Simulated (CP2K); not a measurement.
**NaLi (lithium sodium): PBE/cc-pCVTZ (ngrids 4)**

Aim: the energy change on altering one bond length of NaLi (lithium sodium) at PBE/cc-pCVTZ (ngrids 4), from 2 runs. 

The calculation is run with CP2K 2026.2.

3 further runs of the same task are left out: 3 set aside as unsound or not needed.

**1. The structure to begin with**

NaLi: 2 atoms, total charge 0, spin state singlet. SMILES: `[Li][Na]`. Geometry: the measured bond length.

Bond lengths: Li1–Na2 2.810 Å.

**2. Energy and forces at PBE/cc-pCVTZ (ngrids 4)**

The input, calc.inp:

```
&GLOBAL
  PROJECT_NAME calc
  RUN_TYPE ENERGY_FORCE
  PRINT_LEVEL MEDIUM
&END
&FORCE_EVAL
  METHOD QS
  &DFT
    BASIS_SET_FILE_NAME ./cc_pcvtz.basis
    POTENTIAL_FILE_NAME POTENTIAL
    # Quickstep
    &QS
      METHOD GAPW
      EPS_DEFAULT 1.0E-10
    &END
    &MGRID
      CUTOFF 320
      REL_CUTOFF 60
      NGRIDS 4
    &END
    # cluster boundary conditions
    &POISSON
      PERIODIC XYZ
      POISSON_SOLVER PERIODIC
    &END
    &SCF
      SCF_GUESS ATOMIC
      EPS_SCF 1.0E-06
      MAX_SCF 40
      &OT
        MINIMIZER DIIS
        PRECONDITIONER FULL_ALL
      &END
      &OUTER_SCF
        EPS_SCF 1.0E-06
        MAX_SCF 10
      &END
    &END
    &XC
      &XC_FUNCTIONAL PBE
      &END
    &END
    &PRINT
      &MOMENTS
        PERIODIC F
        REFERENCE COM
        MAX_MOMENT 1
      &END
      &MO_CUBES
        NLUMO 5
        NHOMO -1
        WRITE_CUBE F
      &END
      &HIRSHFELD OFF
      &END
    &END
  &END
  &SUBSYS
    &CELL
      ABC 11.4 11.4 14.2
      PERIODIC XYZ
    &END
    &COORD
      Li     0.000000     0.000000     0.000000
      Na     0.000000     0.000000     2.810000
    &END
    &TOPOLOGY
      &CENTER_COORDINATES
      &END
    &END
    &KIND Li
      BASIS_SET cc-pCVTZ
      POTENTIAL ALL
    &END
    &KIND Na
      BASIS_SET cc-pCVTZ
      POTENTIAL ALL
    &END
  &END
  # extra output
  &PRINT
    &FORCES ON
    &END
  &END
&END
```

Launch:

```
OMP_NUM_THREADS=1 cp2k.psmp -i calc.inp -o calc.out
```

What it wrote:

```text
CP2K| version string:                                       CP2K version 2026.2
[...]
 GLOBAL| Method name                                                        CP2K
[...]
 GLOBAL| Run type                                                   ENERGY_FORCE
[...]
 DFT| Spin restricted Kohn-Sham (RKS) calculation                            RKS
 DFT| Multiplicity                                                             1
[...]
 DFT| Charge                                                                   0
[...]
 FUNCTIONAL| PBE:
 QS| Method:                                                                GAPW
[...]
 QS| Density cutoff [a.u.]:                                                160.0
[...]
 QS| Relative density cutoff [a.u.]:                                        30.0
[...]
                             - Atoms:                                          2
[...]
                             - Spherical basis functions:                    102
[...]
 Number of electrons:                                                         14
[...]
     1 OT DIIS     0.15E+00    2.1     0.21302424      -166.3087749630 -1.66E+02
[...]
    26 OT DIIS     0.15E+00    2.2     0.00000084      -169.6617509954 -4.66E-10
  *** SCF run converged in    26 steps ***
[...]
  Overlap energy of the core charge distribution:               0.00000000000000
  Self energy of the core charge distribution:               -144.92205433759253
  Core Hamiltonian energy:                                    -26.64465141021859
  Hartree energy:                                              15.94998437106280
  Exchange-correlation energy:                                 -5.88994629231538
[...]
                     Mulliken Population Analysis
 #  Atom  Element  Kind  Atomic population                           Net charge
       1     Li       1          2.930678                              0.069322
       2     Na       2         11.069322                             -0.069322
 # Total charge                             14.000000                  0.000000
[...]
  Dipole moment [Debye]
    X=  0.6561564E-05 Y= -0.7269371E-05 Z=  0.8953929E-01  Total=      0.0895393
[...]
 WARNING : did not converge in ot_eigensolver
 number of iterations          299  exceeded maximum
 current gradient / target gradient   4.2418536122341912E-004  /    1.0000000000000001E-005
[...]
 HOMO - LUMO gap [eV] :    1.419747
 ENERGY| Total FORCE_EVAL ( QS ) energy [hartree]           -169.661750995523846
 FORCES| Atomic forces [hartree/bohr]
 FORCES|   Atom     x               y               z               |f|
 FORCES|      1  6.37672542E-09 -7.03381520E-09 -2.90661395E-03   2.90661395E-03
 FORCES|      2 -6.27311561E-09  7.13627106E-09  2.90707787E-03   2.90707787E-03
 FORCES| Sum     1.03609812E-10  1.02455859E-10  4.63920422E-07
 FORCES| Total atomic force                                       4.63920445E-07
[...]
```

Run time: 65 s. Hardware: 1 thread of Arm Neoverse V1, shared host; peak memory 0.99 GiB.

**3. The distorted shape at the same level**

The input, mol.inp:

```
&GLOBAL
   PROJECT_NAME mol
   RUN_TYPE ENERGY_FORCE
   PRINT_LEVEL MEDIUM
&END GLOBAL
&FORCE_EVAL
   METHOD QUICKSTEP
   &DFT
      BASIS_SET_FILE_NAME ./cc_pcvtz.basis
      POTENTIAL_FILE_NAME POTENTIAL
      &QS
         METHOD GAPW
         EPS_DEFAULT 1.0E-10
      &END QS
      &MGRID
         CUTOFF 320
         REL_CUTOFF 60
         NGRIDS 4
      &END MGRID
      &POISSON
         PERIODIC XYZ
         POISSON_SOLVER PERIODIC
      &END POISSON
      &SCF
         SCF_GUESS ATOMIC
         EPS_SCF 1.0E-06
         MAX_SCF 40
         &OT
            MINIMIZER DIIS
            PRECONDITIONER FULL_ALL
         &END OT
         &OUTER_SCF
            EPS_SCF 1.0E-06
            MAX_SCF 10
         &END OUTER_SCF
      &END SCF
      &XC
         &XC_FUNCTIONAL PBE
         &END XC_FUNCTIONAL
      &END XC
      &PRINT
         &MOMENTS
            PERIODIC F
            REFERENCE COM
            MAX_MOMENT 1
         &END MOMENTS
         &MO_CUBES
            NLUMO 5
            NHOMO -1
            WRITE_CUBE F
         &END MO_CUBES
         &HIRSHFELD OFF
         &END HIRSHFELD
      &END PRINT
   &END DFT
   &SUBSYS
      &CELL
         ABC 11.4 11.4 14.2
         PERIODIC XYZ
      &END CELL
      &COORD
         Li     0.022878    -0.051544    -0.010645
         Na     0.021510    -0.094025     2.836385
      &END COORD
      &TOPOLOGY
         &CENTER_COORDINATES
         &END CENTER_COORDINATES
      &END TOPOLOGY
      &KIND Li
         BASIS_SET cc-pCVTZ
         POTENTIAL ALL
      &END KIND
      &KIND Na
         BASIS_SET cc-pCVTZ
         POTENTIAL ALL
      &END KIND
   &END SUBSYS
   &PRINT
      &FORCES ON
      &END FORCES
   &END PRINT
&END FORCE_EVAL
```

Launch:

```
OMP_NUM_THREADS=1 cp2k.psmp -i mol.inp -o mol.out
```

What it wrote, shortened:

```text
CP2K| version string:                                       CP2K version 2026.2
[...]
 GLOBAL| Method name                                                        CP2K
[...]
 GLOBAL| Run type                                                   ENERGY_FORCE
[...]
 DFT| Spin restricted Kohn-Sham (RKS) calculation                            RKS
 DFT| Multiplicity                                                             1
[...]
 DFT| Charge                                                                   0
[...]
 FUNCTIONAL| PBE:
 QS| Method:                                                                GAPW
[...]
 QS| Density cutoff [a.u.]:                                                160.0
[...]
 QS| Relative density cutoff [a.u.]:                                        30.0
[...]
                             - Atoms:                                          2
[...]
                             - Spherical basis functions:                    102
[...]
 Number of electrons:                                                         14
[...]
     1 OT DIIS     0.15E+00    2.1     0.21463906      -166.2939259490 -1.66E+02
[...]
    25 OT DIIS     0.15E+00    2.3     0.00000092      -169.6619189449 -6.73E-10
  *** SCF run converged in    25 steps ***
[...]
  Overlap energy of the core charge distribution:               0.00000000000000
  Self energy of the core charge distribution:               -144.92205433759253
  Core Hamiltonian energy:                                    -26.64764074460104
  Hartree energy:                                              15.95176712551643
  Exchange-correlation energy:                                 -5.88852406898586
[...]
                     Mulliken Population Analysis
 #  Atom  Element  Kind  Atomic population                           Net charge
       1     Li       1          2.928178                              0.071822
       2     Na       2         11.071822                             -0.071822
 # Total charge                             14.000000                  0.000000
[...]
  Dipole moment [Debye]
    X=  0.6976839E-01 Y=  0.6765394E-01 Z=  0.9821535E-01  Total=      0.1381700
[...]
 WARNING : did not converge in ot_eigensolver
 number of iterations          299  exceeded maximum
 current gradient / target gradient   4.4073273779111791E-004  /    1.0000000000000001E-005
[...]
 HOMO - LUMO gap [eV] :    1.396868
 ENERGY| Total FORCE_EVAL ( QS ) energy [hartree]           -169.661918945009432
[...]
```

It took 62 s on 1 thread of Arm Neoverse V1, shared host; peak memory 0.99 GiB.

**4. What came out**

At PBE/cc-pCVTZ (ngrids 4):

| quantity | value |
| --- | --- |
| first shape: total energy | -169.66175 Eh |
| first shape: largest force on an atom | 0.149 eV/Å |
| distorted shape: total energy | -169.66192 Eh |
| distorted shape: largest force on an atom | 0.096 eV/Å |
| energy change with the Li1–Na2 bond stretched from 2.810 to 2.847 Å | -0.005 eV |

With the Li1–Na2 bond stretched from 2.810 to 2.847 Å the energy falls by 0.00 eV (0.4 kJ/mol). The first shape isn't relaxed at this level, so the change isn't measured from a minimum.
